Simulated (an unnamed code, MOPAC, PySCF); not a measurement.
Complex: H2O (SMILES O) (first 3 atoms) with CH4O (SMILES CO); geometry from B3LYP-D3(BJ)/def2-TZVP, rigid monomers moved along the line of their centres of mass till H3···O5 is 2.64 Å.
(charge 0, multiplicity 1):
```xyz
9

O     -0.1137     0.0485    -0.3098
H      0.6602    -0.1621    -0.8404
H      0.0978    -0.2565     0.5888
C      0.3029     0.7757     3.8021
O      0.4359    -0.5136     3.1992
H     -0.6847     1.2069     3.6189
H      1.0515     1.4143     3.3382
H      0.4908     0.7320     4.8783
H     -0.2302    -1.1031     3.5679
```

Interaction energies are E(AB) − E(A) − E(B) at the monomers' geometry in the complex; basis-set methods are counterpoise corrected. Rows marked so take none.

Correlated levels freeze the cores. CBS: X⁻³ extrapolation of the correlation energy, Hartree–Fock from the larger set. Rows in 3-21G, 6-31G* carry no dispersion term and start afresh at each structure (6-31G* with six Cartesian d functions). The state that AM1 reach isn't checked.

The values were computed with the unnamed code; MOPAC for AM1 (differences of heats of formation); PySCF for 3-21G rows, 6-31G* rows, the dispersion terms. Each number belongs to the level named beside it.

```json
[
 {"level": "AM1", "interaction energy (kJ/mol)": "-7.4"},
 {"level": "HF/aug-cc-pVDZ", "interaction energy (kJ/mol)": "-11.9"},
 {"level": "r2SCAN-D4/def2-TZVPPD", "interaction energy (kJ/mol)": "-13.6"},
 {"level": "B3LYP/3-21G (no counterpoise)", "interaction energy (kJ/mol)": "-23.8"},
 {"level": "B3LYP/6-31G*", "interaction energy (kJ/mol)": "-13.1"},
 {"level": "B3LYP-D4/def2-TZVPPD", "interaction energy (kJ/mol)": "-13.6"},
 {"level": "SCS-MP2/aug-cc-pVDZ", "interaction energy (kJ/mol)": "(withheld)"},
 {"level": "CCSD(T)/aug-cc-pVDZ", "interaction energy (kJ/mol)": "-13.2"},
 {"level": "MP2/CBS(aug-cc-pVDZ, aug-cc-pVTZ) + ΔCCSD(T)/aug-cc-pVDZ", "interaction energy (kJ/mol)": "-13.6"}
]
```

Task: Fill in the missing entries.

Result: 
- SCS-MP2/aug-cc-pVDZ, interaction energy (kJ/mol): -12.6
